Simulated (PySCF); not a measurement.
PySCF job for fluorine cation (F₂), SMILES FF (connectivity only; charge and spin as stated), charge +1, multiplicity 2, PBE/def2-TZVPD. Geometry: PBE0-D3(BJ)/def2-TZVPD. The multiplicity is an assumed one; other spin states were not compared.

```python
import numpy as np
from pyscf import gto, scf, dft, lo
from pyscf.data import radii
from pyscf.prop.polarizability import uks as pol

mol = gto.M(
    atom='''
    F     0.00000000    0.00000000   -0.63653559
    F     0.00000000    0.00000000    0.63653559
    ''',
    basis='def2-TZVPD',
    charge=1,
    spin=1,
    max_memory=1600,
    verbose=4,
)
mf = dft.UKS(mol, xc='pbe').density_fit(auxbasis='def2-universal-jkfit')
mf.grids.level = 3
mf.conv_tol = 1e-10
mf.max_cycle = 100
mf.kernel()
fine, coarse = mf.grids, dft.Grids(mol).set(level=1).build(with_non0tab=True)
for _ in range(3):  # follow internal instabilities
    mf.grids = coarse
    mo, _, stable, _ = mf.stability(return_status=True, nroots=4)
    mf.grids = fine
    if stable:
        break
    mf.kernel(mf.make_rdm1(mo, mf.mo_occ))
mf.analyze()

# [left out here: the lines that compute and print the populations, bond orders and multipoles]
```

It prints:

```
PySCF version 2.14.0

[INPUT] verbose = 4
[INPUT] num. atoms = 2
[INPUT] num. electrons = 17
[INPUT] charge = 1
[INPUT] spin (= nelec alpha-beta = 2S) = 1
[INPUT] symmetry False subgroup None
[INPUT] Mole.unit = angstrom
[INPUT] Symbol           X                Y                Z      unit          X                Y                Z       unit  Magmom
[INPUT]  1 F      0.000000000000   0.000000000000  -0.636535590000 AA    0.000000000000   0.000000000000  -1.202877933638 Bohr   0.0
[INPUT]  2 F      0.000000000000   0.000000000000   0.636535590000 AA    0.000000000000   0.000000000000   1.202877933638 Bohr   0.0

nuclear repulsion = 33.6692517731177
number of shells = 28
number of NR pGTOs = 110
number of NR cGTOs = 80
basis = def2-TZVPD
ecp = {}


[settings echo left out]
init E= -199.700861094268
  alpha nocc = 9  HOMO = -0.343139698520364  LUMO = -0.0871714991746373

WARN: beta  nocc = 8  HOMO -0.343139698520383 >= LUMO -0.343139698520362


WARN: HOMO -0.343139698520364 >= LUMO -0.343139698520362

cycle= 1 E= -198.787365806391  delta_E= 0.913  |g|= 0.484  |ddm|= 0.871
  alpha nocc = 9  HOMO = -0.940835950436949  LUMO = -0.740452402591238
  beta  nocc = 8  HOMO = -0.92523139416721  LUMO = -0.91715147386069
  HOMO = -0.925231394167  LUMO = -0.917151473861  gap/eV = 0.21987
cycle= 2 E= -198.812349797433  delta_E= -0.025  |g|= 0.446  |ddm|= 0.407
  alpha nocc = 9  HOMO = -0.806883701426492  LUMO = -0.584472718026397
  beta  nocc = 8  HOMO = -0.791326453510818  LUMO = -0.781973305475849
  HOMO = -0.791326453511  LUMO = -0.781973305476  gap/eV = 0.25451
cycle= 3 E= -198.865268379724  delta_E= -0.0529  |g|= 0.0147  |ddm|= 0.175
  alpha nocc = 9  HOMO = -0.79781354815745  LUMO = -0.573073460382879
  beta  nocc = 8  HOMO = -0.782073056336486  LUMO = -0.770224900005607
  HOMO = -0.782073056336  LUMO = -0.770224900006  gap/eV = 0.32240
cycle= 4 E= -198.865339994407  delta_E= -7.16e-05  |g|= 0.00202  |ddm|= 0.00951
[...]
MO #26  energy= 0.298457183951015  | 0.306899640452634  occ= 0 | 0
MO #27  energy= 0.302333699758549  | 0.311247674140189  occ= 0 | 0
MO #28  energy= 0.304655139567897  | 0.311900446992314  occ= 0 | 0
MO #29  energy= 0.304986030339018  | 0.315375691321676  occ= 0 | 0
MO #30  energy= 0.312029902629745  | 0.31673083401058   occ= 0 | 0
MO #31  energy= 0.464513663171012  | 0.472989559381055  occ= 0 | 0
MO #32  energy= 0.648165211967026  | 0.654577877908501  occ= 0 | 0
MO #33  energy= 0.705136975317716  | 0.720406751781256  occ= 0 | 0
MO #34  energy= 0.717402429496676  | 0.7215093493172    occ= 0 | 0
MO #35  energy= 0.742766130051329  | 0.746190958512974  occ= 0 | 0
MO #36  energy= 1.12434974702718   | 1.13606399256948   occ= 0 | 0
MO #37  energy= 1.33741436704068   | 1.35915311886329   occ= 0 | 0
MO #38  energy= 1.36278833793245   | 1.36460758467486   occ= 0 | 0
MO #39  energy= 1.55002277490856   | 1.57661757799881   occ= 0 | 0
MO #40  energy= 1.55102824810526   | 1.57876042970778   occ= 0 | 0
MO #41  energy= 1.75328505785009   | 1.76789445513293   occ= 0 | 0
MO #42  energy= 1.78054724550481   | 1.81053938659267   occ= 0 | 0
MO #43  energy= 1.78060398470008   | 1.8130652185389    occ= 0 | 0
MO #44  energy= 2.08277390304703   | 2.11825279442466   occ= 0 | 0
MO #45  energy= 2.11287525384098   | 2.12062086064726   occ= 0 | 0
MO #46  energy= 2.48375205500133   | 2.49573505063671   occ= 0 | 0
MO #47  energy= 2.5602879056089    | 2.60975808649665   occ= 0 | 0
MO #48  energy= 2.59871660727297   | 2.62178015709463   occ= 0 | 0
MO #49  energy= 2.79106119188881   | 2.80213241377966   occ= 0 | 0
MO #50  energy= 2.99359544618425   | 3.04547365957122   occ= 0 | 0
MO #51  energy= 3.034190192899     | 3.0548578533537    occ= 0 | 0
MO #52  energy= 3.20611947422599   | 3.2347583710778    occ= 0 | 0
MO #53  energy= 3.54997519931896   | 3.57363879268019   occ= 0 | 0
MO #54  energy= 4.55633350473078   | 4.57988324497872   occ= 0 | 0
MO #55  energy= 5.62993359548312   | 5.66891691981187   occ= 0 | 0
MO #56  energy= 5.66474076280414   | 5.66930181662382   occ= 0 | 0
MO #57  energy= 5.83544753854353   | 5.88015564056953   occ= 0 | 0
MO #58  energy= 5.85319595345453   | 5.88205528543599   occ= 0 | 0
MO #59  energy= 5.878490829782     | 5.88439052510578   occ= 0 | 0
MO #60  energy= 6.1302650981703    | 6.1757944025456    occ= 0 | 0
MO #61  energy= 6.13029462033361   | 6.17630467084815   occ= 0 | 0
MO #62  energy= 6.20638841200666   | 6.25266112040404   occ= 0 | 0
MO #63  energy= 6.2064002066242    | 6.25316618542956   occ= 0 | 0
MO #64  energy= 6.46243570988086   | 6.49373666822663   occ= 0 | 0
MO #65  energy= 6.46249425821257   | 6.49613745462388   occ= 0 | 0
MO #66  energy= 7.01653303598238   | 7.06222522005771   occ= 0 | 0
MO #67  energy= 7.05577289919733   | 7.06707654254817   occ= 0 | 0
MO #68  energy= 7.61597338136053   | 7.67051982433286   occ= 0 | 0
MO #69  energy= 7.61657894363967   | 7.67599195179612   occ= 0 | 0
MO #70  energy= 7.63830545743282   | 7.68187276405877   occ= 0 | 0
MO #71  energy= 7.69784589560009   | 7.75069094916581   occ= 0 | 0
MO #72  energy= 7.74244043316151   | 7.76286628037648   occ= 0 | 0
MO #73  energy= 7.7792022994271    | 7.83809619022489   occ= 0 | 0
MO #74  energy= 7.78287525696152   | 7.84422222939936   occ= 0 | 0
MO #75  energy= 8.37587965965451   | 8.4239968430391    occ= 0 | 0
MO #76  energy= 8.41729561659793   | 8.43222418881554   occ= 0 | 0
MO #77  energy= 8.45758187339554   | 8.48101888322392   occ= 0 | 0
MO #78  energy= 9.89355186190139   | 9.90871334350462   occ= 0 | 0
MO #79  energy= 55.6490329812893   | 55.6668586021037   occ= 0 | 0
MO #80  energy= 56.8002808969306   | 56.8180634445285   occ= 0 | 0

To work with the spin densities directly, `use mulliken_meta_spin()` only printing them here.

 ** Mulliken spin pop alpha/beta on meta-lowdin orthogonal AOs **
 ** Mulliken Spin Density (per AO)  **
spin_pop of  0 F 1s       -0.00000
spin_pop of  0 F 2s        0.00236
spin_pop of  0 F 3s        0.00014
spin_pop of  0 F 4s       -0.00003
spin_pop of  0 F 5s        0.00000
spin_pop of  0 F 6s        0.00001
spin_pop of  0 F 2px       0.08659
spin_pop of  0 F 2py       0.40954
spin_pop of  0 F 2pz      -0.00281
spin_pop of  0 F 3px       0.00103
spin_pop of  0 F 3py       0.00273
spin_pop of  0 F 3pz       0.00029
spin_pop of  0 F 4px      -0.00003
spin_pop of  0 F 4py      -0.00007
spin_pop of  0 F 4pz       0.00004
spin_pop of  0 F 5px      -0.00001
spin_pop of  0 F 5py      -0.00001
spin_pop of  0 F 5pz       0.00000
spin_pop of  0 F 3dxy      0.00004
spin_pop of  0 F 3dyz     -0.00022
spin_pop of  0 F 3dz^2    -0.00007
spin_pop of  0 F 3dxz     -0.00009
spin_pop of  0 F 3dx2-y2    0.00003
spin_pop of  0 F 4dxy     -0.00000
spin_pop of  0 F 4dyz      0.00013
spin_pop of  0 F 4dz^2     0.00002
spin_pop of  0 F 4dxz      0.00004
spin_pop of  0 F 4dx2-y2   -0.00000
spin_pop of  0 F 5dxy      0.00000
spin_pop of  0 F 5dyz      0.00030
spin_pop of  0 F 5dz^2     0.00001
spin_pop of  0 F 5dxz      0.00010
spin_pop of  0 F 5dx2-y2    0.00000
spin_pop of  0 F 4f-3      0.00001
spin_pop of  0 F 4f-2      0.00000
spin_pop of  0 F 4f-1     -0.00003
spin_pop of  0 F 4f+0     -0.00004
spin_pop of  0 F 4f+1     -0.00002
spin_pop of  0 F 4f+2      0.00000
spin_pop of  0 F 4f+3      0.00001
spin_pop of  1 F 1s       -0.00000
spin_pop of  1 F 2s        0.00236
spin_pop of  1 F 3s        0.00014
spin_pop of  1 F 4s       -0.00003
spin_pop of  1 F 5s        0.00000
spin_pop of  1 F 6s        0.00001
spin_pop of  1 F 2px       0.08659
spin_pop of  1 F 2py       0.40954
spin_pop of  1 F 2pz      -0.00281
spin_pop of  1 F 3px       0.00103
spin_pop of  1 F 3py       0.00273
spin_pop of  1 F 3pz       0.00029
spin_pop of  1 F 4px      -0.00003
spin_pop of  1 F 4py      -0.00007
spin_pop of  1 F 4pz       0.00004
spin_pop of  1 F 5px      -0.00001
spin_pop of  1 F 5py      -0.00001
spin_pop of  1 F 5pz       0.00000
spin_pop of  1 F 3dxy      0.00004
spin_pop of  1 F 3dyz     -0.00022
spin_pop of  1 F 3dz^2    -0.00007
spin_pop of  1 F 3dxz     -0.00009
spin_pop of  1 F 3dx2-y2    0.00003
spin_pop of  1 F 4dxy     -0.00000
spin_pop of  1 F 4dyz      0.00013
spin_pop of  1 F 4dz^2     0.00002
spin_pop of  1 F 4dxz      0.00004
spin_pop of  1 F 4dx2-y2   -0.00000
spin_pop of  1 F 5dxy      0.00000
spin_pop of  1 F 5dyz      0.00030
spin_pop of  1 F 5dz^2     0.00001
spin_pop of  1 F 5dxz      0.00010
spin_pop of  1 F 5dx2-y2    0.00000
spin_pop of  1 F 4f-3      0.00001
spin_pop of  1 F 4f-2      0.00000
spin_pop of  1 F 4f-1     -0.00003
spin_pop of  1 F 4f+0     -0.00004
spin_pop of  1 F 4f+1     -0.00002
spin_pop of  1 F 4f+2      0.00000
spin_pop of  1 F 4f+3      0.00001
 ** Mulliken Spin Density (per atom)  **
spin density of  0 F =      0.50000
spin density of  1 F =      0.50000
 ** Mulliken pop alpha/beta on meta-lowdin orthogonal AOs **
 ** Mulliken pop       alpha | beta **
pop of  0 F 1s        0.99997 | 0.99998
pop of  0 F 2s        0.96262 | 0.96027
pop of  0 F 3s        0.00295 | 0.00281
pop of  0 F 4s        0.00029 | 0.00032
pop of  0 F 5s        0.00002 | 0.00001
pop of  0 F 6s        0.00005 | 0.00004
pop of  0 F 2px       0.99254 | 0.90595
pop of  0 F 2py       0.99133 | 0.58178
pop of  0 F 2pz       0.52534 | 0.52815
pop of  0 F 3px       0.00557 | 0.00453
pop of  0 F 3py       0.00669 | 0.00395
pop of  0 F 3pz       0.00504 | 0.00475
pop of  0 F 4px       0.00024 | 0.00027
pop of  0 F 4py       0.00024 | 0.00032
pop of  0 F 4pz       0.00014 | 0.00010
pop of  0 F 5px       0.00003 | 0.00004
pop of  0 F 5py       0.00001 | 0.00003
pop of  0 F 5pz       0.00032 | 0.00032
pop of  0 F 3dxy      0.00004 | 0.00000
pop of  0 F 3dyz      0.00104 | 0.00127
pop of  0 F 3dz^2     0.00235 | 0.00242
pop of  0 F 3dxz      0.00108 | 0.00117
pop of  0 F 3dx2-y2    0.00003 | 0.00000
pop of  0 F 4dxy      0.00000 | 0.00000
pop of  0 F 4dyz      0.00019 | 0.00006
pop of  0 F 4dz^2     0.00053 | 0.00050
pop of  0 F 4dxz      0.00014 | 0.00010
pop of  0 F 4dx2-y2    0.00000 | 0.00000
pop of  0 F 5dxy      0.00000 | 0.00000
pop of  0 F 5dyz      0.00043 | 0.00013
pop of  0 F 5dz^2     0.00014 | 0.00013
pop of  0 F 5dxz      0.00034 | 0.00024
pop of  0 F 5dx2-y2    0.00000 | 0.00000
pop of  0 F 4f-3      0.00001 | 0.00000
pop of  0 F 4f-2      0.00000 | 0.00000
pop of  0 F 4f-1      0.00005 | 0.00008
pop of  0 F 4f+0      0.00015 | 0.00020
pop of  0 F 4f+1      0.00006 | 0.00008
pop of  0 F 4f+2      0.00000 | 0.00000
pop of  0 F 4f+3      0.00001 | 0.00000
pop of  1 F 1s        0.99997 | 0.99998
pop of  1 F 2s        0.96262 | 0.96027
pop of  1 F 3s        0.00295 | 0.00281
pop of  1 F 4s        0.00029 | 0.00032
pop of  1 F 5s        0.00002 | 0.00001
pop of  1 F 6s        0.00005 | 0.00004
pop of  1 F 2px       0.99254 | 0.90595
pop of  1 F 2py       0.99133 | 0.58178
pop of  1 F 2pz       0.52534 | 0.52815
pop of  1 F 3px       0.00557 | 0.00453
pop of  1 F 3py       0.00669 | 0.00395
pop of  1 F 3pz       0.00504 | 0.00475
pop of  1 F 4px       0.00024 | 0.00027
pop of  1 F 4py       0.00024 | 0.00032
pop of  1 F 4pz       0.00014 | 0.00010
pop of  1 F 5px       0.00003 | 0.00004
pop of  1 F 5py       0.00001 | 0.00003
pop of  1 F 5pz       0.00032 | 0.00032
pop of  1 F 3dxy      0.00004 | 0.00000
pop of  1 F 3dyz      0.00104 | 0.00127
pop of  1 F 3dz^2     0.00235 | 0.00242
pop of  1 F 3dxz      0.00108 | 0.00117
pop of  1 F 3dx2-y2    0.00003 | 0.00000
pop of  1 F 4dxy      0.00000 | 0.00000
pop of  1 F 4dyz      0.00019 | 0.00006
pop of  1 F 4dz^2     0.00053 | 0.00050
pop of  1 F 4dxz      0.00014 | 0.00010
pop of  1 F 4dx2-y2    0.00000 | 0.00000
pop of  1 F 5dxy      0.00000 | 0.00000
pop of  1 F 5dyz      0.00043 | 0.00013
pop of  1 F 5dz^2     0.00014 | 0.00013
pop of  1 F 5dxz      0.00034 | 0.00024
pop of  1 F 5dx2-y2    0.00000 | 0.00000
pop of  1 F 4f-3      0.00001 | 0.00000
pop of  1 F 4f-2      0.00000 | 0.00000
pop of  1 F 4f-1      0.00005 | 0.00008
pop of  1 F 4f+0      0.00015 | 0.00020
pop of  1 F 4f+1      0.00006 | 0.00008
pop of  1 F 4f+2      0.00000 | 0.00000
pop of  1 F 4f+3      0.00001 | 0.00000
In total             9.00000 | 8.00000
 [note: PySCF takes these on meta-Lowdin orbitals]
 ** Mulliken atomic charges   ( Nelec_alpha | Nelec_beta ) **
charge of  0F =      0.50000  (     4.50000      4.00000 )
charge of  1F =      0.50000  (     4.50000      4.00000 )

WARN: System has nonzero charge 1; the dipole moment is origin-dependent.
Location of origin: [0. 0. 0.]

Dipole moment(X, Y, Z, Debye): -0.00000, -0.00000,  0.00000
Mulliken charges [0.5 0.5] spin [0.5 0.5]
lowdin charges [0.5 0.5] spin [0.5 0.5]
meta_lowdin charges [0.5 0.5] spin [0.5 0.5]
bond order F1-F2: Mayer 1.378, Wiberg (Lowdin) 2.844
dipole / D [-0. -0.  0.] traceless quadrupole (Buckingham) / D A [[-1.7022  0.3682  0.    ]
 [ 0.3682 -1.0733  0.    ]
 [ 0.      0.      2.7755]]
ESP charges [0.5 0.5]
Isotropic polarizability 6.09353868646
Polarizability anisotropy 5.77244791344
```

The run converged. The state is an orbitally degenerate ²Π one, and the single determinant puts the hole in one of the two π* orbitals, at an arbitrary angle about the bond. This breaks the cylindrical symmetry: the unequal px and py populations, the unequal xx and yy quadrupole components and the xy component reflect that choice, while zz does not depend on it.
